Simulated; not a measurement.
in.yaml

```yaml
crystal:
  periodic: [false, false, false]
  atoms:
    - {symbol: Li, position_ang: [-0.277433, 0.000000, 0.000000]}
    - {symbol: H, position_ang: [0.955247, 0.000000, -1.217711]}
    - {symbol: H, position_ang: [0.955247, 0.000000, 1.217711]}
basis:
  gaussian: {orbitals: "6-31G*"}
total_charge: -1
hamiltonian: {pseudopotentials: {relativity: none}}
correlation: {method: sc_nevpt2, electrons: valence, active_space: {window: {electrons: 6, orbitals: 7}, states: [{multiplicity: 1, weights: [1, 0.5]}], root: 0}}
output: {forces: true}
```

```sh
$ dft run in.yaml --threads 1 --pin off --events-out ev --progress --plain --max-ram 2393MiB
```

Output:

```
343 factors; integrals over basis functions are off by at most 2.4e-7 eV
mean field evaluation 1: about -230.9017 eV, gradient 5.3e0 eV
mean field evaluation 2: about -230.9308 eV, gradient 5.4e0 eV
mean field evaluation 4: about -231.2471 eV, gradient 4.5e-1 eV
mean field evaluation 8: about -231.2512 eV, gradient 4.9e-4 eV
mean field -231.25121078 eV, -8.4983252483 hartree, gradient 2.4e-6 eV, S^2 0.000000; 0 other end points of the search recorded, 0 dependent functions left out
reference -231.25121078 eV, -8.4983252483 hartree; 3, 3 occupied and 16, 16 virtual orbitals, 343 factors
state -232.33158701 eV, -8.5380283426 hartree
state -230.78264196 eV, -8.4811056621 hartree
state -232.33158701 eV, -8.5380283426 hartree; corrected -232.49602691 eV, -8.5440713975 hartree
state -230.78264196 eV, -8.4811056621 hartree; corrected -230.94769297 eV, -8.4871711745 hartree
the calculation of the forces begins
Total energy: -232.49602691 eV, -8.5440713975 hartree
Atom 0 at    -0.277433     0.000000     0.000000 Å, force     0.829666    -0.000000    -0.000000 eV/Å
Atom 1 at     0.955247     0.000000    -1.217711 Å, force    -0.414833     0.000000    -0.928694 eV/Å
Atom 2 at     0.955247     0.000000     1.217711 Å, force    -0.414833     0.000000     0.928694 eV/Å
Dipole moment:    -0.824288    -0.000000    -0.000000 e Å
```

Natural occupations, averaged over the states: 2.0000 1.9299 1.6062 0.3578 0.0625 0.0398 0.0039.

Forces (eV/Å):
```
Li   0.830  0.000  0.000
H   -0.415  0.000 -0.929
H   -0.415  0.000  0.929
```

Ran on 1 thread of Intel Xeon, shared host: 3.6 s wall, 0.1 GiB peak host memory.
